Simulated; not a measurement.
# Telling isomers of C3HF2− apart by their spectra

These gas-phase data were calculated for one isomer of C3HF2− at PBE0-D3(BJ)/def2-SVPD (harmonic, unscaled wavenumbers; equilibrium rotational constants with average atomic masses):

| Quantity | Value |
| --- | --- |
| rotational constants | 8.576, 5.944, 4.329 GHz |
| all wavenumbers above 1500 cm⁻¹ | 3158, 1600 |

Candidates:

(1) `FC1(F)[C-]=C1`, a singlet
(2) `[C-]#CC(F)F`, a singlet

Question: Assign the data to one candidate and say why.

Answer: Candidate (1). No mode falls between 2050 and 2400 cm⁻¹, where the C≡C stretch of (2) would stand.

The same quantities for all candidates:

|  | rotational constants (GHz) | wavenumbers above 1500 cm⁻¹ | E above the lowest, PBE0-D3(BJ)/def2-SVPD (kcal/mol) |
| --- | --- | --- | --- |
| (1) | 8.576, 5.944, 4.329 | 3158, 1600 | 6.8 |
| (2) | 10.03, 4.101, 3.075 | 3038, 2131 | 0.0 |

Programs: an electronic-structure code.

Timing: 4 timed runs behind this (inputs of 6 atoms) needed 9.3 to 47 s of wall time each, on 2 threads of Arm Neoverse V1. The hosts were shared with other jobs. The program was a development build.
